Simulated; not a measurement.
Highest harmonic wavenumber: HF/STO-3G against CCSD(T) for 8 species with C–H bonds (cm⁻¹; each level at its own relaxed geometries; where no basis is named, def2-TZVP; correlated levels with the program's default frozen cores; DFT functionals carry a dispersion term only where D3 is named; B3LYP without a tag has the VWN-RPA local term).

```tsv
species	quantity	HF/STO-3G	B3LYP/6-31G*	MP2	CCSD(T)	HF/STO-3G − CCSD(T)
hydrogen cyanide, singlet	highest mode	3917	3481	3462	3430	+486
[CHO]+, singlet	highest mode	3478	3259	3236	3213	+265
Li(Me), singlet	highest mode	3699	3046	3101	3031	+668
methane, singlet	highest mode	3786	3164	3207	3150	+636
[Be(Me)]+, singlet	highest mode	3690	3127	3166	3122	+568
[CH2F]+, singlet	highest mode	3578	3258	3274	3224	+354
fluoromethane, singlet	highest mode	3683	3112	3187	3131	+553
[CHF2]+, singlet	highest mode	3461	3198	3196	3158	+303
```

Over these rows HF/STO-3G lies above CCSD(T) in 8 and below it in 0. Mean signed difference +479.2 cm⁻¹ (median +519.5), mean absolute 479.2 cm⁻¹. Range: +265 ([CHO]+, singlet) to +668 (Li(Me), singlet); nearest: [CHO]+, singlet.

Modes are matched by rank, not by symmetry. CCSD(T) is a level with limits of its own, so these are differences from it and not errors. How the rows were picked: each rests on the lowest structure that CCSD(T) found for a species, here main-group singlets alone with hydrogen on one element at most, and only if it has the bonds drawn (isomer and cluster sets apart). 17 such values of this class stand on points that pass the checks (modes over 15 cm⁻¹, clear bonding, no singlet with degenerate open orbitals and, where defined, T1 under 0.022 for singlets or 0.03 for open shells and <S²> within 0.1 of the pure value); d metals and atoms beyond krypton are not taken. For 11 of them HF/STO-3G reaches like points (same bonds, angles within 12°, torsions within 30°, angle sums at three-coordinate atoms within 8°) that pass too; the other 6 are left out, so the spread may be understated. These 8, one a species, are a random draw from those not tabulated elsewhere. Differences are taken before rounding.
